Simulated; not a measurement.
Input file for the program: R-BLYP/def2-TZVPP on C2H6S (SMILES CCS), a point of a torsion scan.

Input:
```yaml
crystal:
  periodic: [false, false, false]
  atoms:
    - {symbol: C, position_ang: [-0.80672508, 0.48500040, 0.13166070]}
    - {symbol: C, position_ang: [0.11047635, -0.70460096, -0.07113081]}
    - {symbol: S, position_ang: [1.81038961, -0.37564167, 0.51999594]}
    - {symbol: H, position_ang: [-1.78852039, 0.27007248, -0.28594716]}
    - {symbol: H, position_ang: [-0.40182232, 1.36474918, -0.36324911]}
    - {symbol: H, position_ang: [-0.92200904, 0.70668954, 1.19135100]}
    - {symbol: H, position_ang: [-0.25691463, -1.59063652, 0.44676342]}
    - {symbol: H, position_ang: [0.22885396, -0.93468271, -1.12941438]}
    - {symbol: H, position_ang: [1.47388685, -0.13691733, 1.78601383]}
basis:
  gaussian:
    orbitals: def2-TZVPP
hamiltonian:
  xc: {name: BLYP}
scf: {lower_state_search: off}
```

The head of its log:

```
WARN dft: RAYON_NUM_THREADS=1 ignored (pool sized by the plan → 1); use --threads N
Functional definition: BLYP
these checks for a lower state are left out or cut short: stability, starts, cluster_reference, orbital_swaps, neighbouring_geometries, increment
integrals: 0.09 GiB planned
998 factors; their error is unknown
mean field: 0.70 GiB planned
mean field evaluation 1: about -12995.0136 eV, gradient 7.1e1 eV
mean field evaluation 2: about -12964.9415 eV, gradient 1.2e2 eV
```

### Question
Give the final energy of this run.

### Answer
-478.0020 hartree.
